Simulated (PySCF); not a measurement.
Donors bound to In(H)3. Gas-phase values, no solvent. One relaxed conformer stands for each flexible species; it need not be the lowest. Strings in code marks are SMILES.

These are PBE-D3(BJ)/def2-TZVP // PBE0-D4/def2-SVP run with PySCF 2.14.0 values and carry that method's errors. All candidates: neutral, multiplicity 1. Excitations are Tamm–Dancoff values on a coarser integration grid. The basis has no diffuse functions, so Rydberg states are missing or too high.

```yaml
HOMO: -6.13 eV
LUMO: -0.79 eV
S1 excitation (TDA): 5.47 eV
```

### Question
Which member has these values?
(A) [In(H)3(N(CH3)3)]
(B) `c1ccncc1`
(C) [In(H)3(O(CH3)2)]
(D) [In(H)3(S(CH3)2)]

### Answer
A, [In(H)3(N(CH3)3)]. The others give [In(H)3(S(CH3)2)]: -6.25 eV, -0.96 eV, 5.42 eV; `c1ccncc1`: -5.84 eV, -1.78 eV, 4.37 eV; [In(H)3(O(CH3)2)]: -6.22 eV, -1.16 eV, 5.19 eV
